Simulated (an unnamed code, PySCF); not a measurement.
Gas-phase reaction (SMILES): CSC [methylsulfanylmethane] -> [CH3] (CH3) + C[S]; the C-S bond at the site shown breaks (other sites are not compared here).

Structures are relaxed separately at B3LYP-D3(BJ)/def2-TZVP in the unnamed code. Correlated levels leave the core frozen unless marked. UHF or UKS for open shells. No spin-orbit coupling. Non-relativistic. CBS(X,Y): correlation extrapolated as X^-3; Hartree-Fock from the larger set. The bracket is a focal-point correction in the basis named. Thermal terms are rigid-rotor harmonic-oscillator values from B3LYP-D3(BJ) frequencies (PySCF) at 298.15 K and 1 atm. 1 Eh = 627.5095 kcal/mol. Electronic entropy comes from spin alone.

```json
[
 {"species": "CSC", "E, RI-MP2/CBS(aug-cc-pV(T+d)Z,aug-cc-pV(Q+d)Z)+[CCSD(T)-MP2]/aug-cc-pV(T+d)Z (unnamed code) (Eh)": "-477.48489", "E, wB97X-V/def2-TZVPD (unnamed code) (Eh)": "-477.97092", "H - E (Eh)": "0.08124", "G - E (Eh)": "0.04907"},
 {"species": "[CH3] (CH3)", "E, RI-MP2/CBS(aug-cc-pV(T+d)Z,aug-cc-pV(Q+d)Z)+[CCSD(T)-MP2]/aug-cc-pV(T+d)Z (unnamed code) (Eh)": "-39.78163", "E, wB97X-V/def2-TZVPD (unnamed code) (Eh)": "-39.83594", "H - E (Eh)": "0.03371", "G - E (Eh)": "0.01164"},
 {"species": "C[S]", "E, RI-MP2/CBS(aug-cc-pV(T+d)Z,aug-cc-pV(Q+d)Z)+[CCSD(T)-MP2]/aug-cc-pV(T+d)Z (unnamed code) (Eh)": "-437.57767", "E, wB97X-V/def2-TZVPD (unnamed code) (Eh)": "-438.00956", "H - E (Eh)": "0.03955", "G - E (Eh)": "0.01114"}
]
```

**Question.** Work out ΔE and ΔH, ΔG, ΔS and the equilibrium constant at 298.15 K at the first level, then ΔH at the second.

**Answer.** 
1. ΔE = [(-39.78163) + (-437.57767)] - [(-477.48489)] = 0.12559 Eh = 78.8 kcal/mol at RI-MP2/CBS(aug-cc-pV(T+d)Z,aug-cc-pV(Q+d)Z)+[CCSD(T)-MP2]/aug-cc-pV(T+d)Z.
2. The terms H - E add up to -0.00798 Eh, so ΔH = (0.12559 + (-0.00798))×627.5095 = 73.8 kcal/mol.
3. The terms G - E add up to -0.02629 Eh, so ΔG = 62.3 kcal/mol, and ΔS = (-0.00798 - (-0.02629))×627509.5/298.15 = 38.5 cal/(mol K).
4. log10 K = -ΔG/(RT ln 10) = -45.7, with RT ln 10 = 1.3642 kcal/mol.
5. With ΔH and ΔS taken as constant, ΔG changes sign near ΔH/ΔS = 1920 K, a rough figure that leaves out heat capacities.
6. At wB97X-V/def2-TZVPD the same steps give ΔE = 78.7 and ΔH = 73.7 kcal/mol, a shift of -0.1 from the first level.
7. Tabulated enthalpies of formation (CSC -8.9 kcal/mol, G2/97 table; [CH3] (CH3) 35.0 kcal/mol, ATcT 1.112; C[S] 29.8 kcal/mol, G2/97 table) give ΔH = 73.7, so the errors are +0.1 and +0.0 kcal/mol; the tables hold anharmonic motion, scalar relativity, spin-orbit effects, which both levels lack, and core correlation, which the frozen-core level lacks. G2/97 and CRC values are older and not checked against later work.
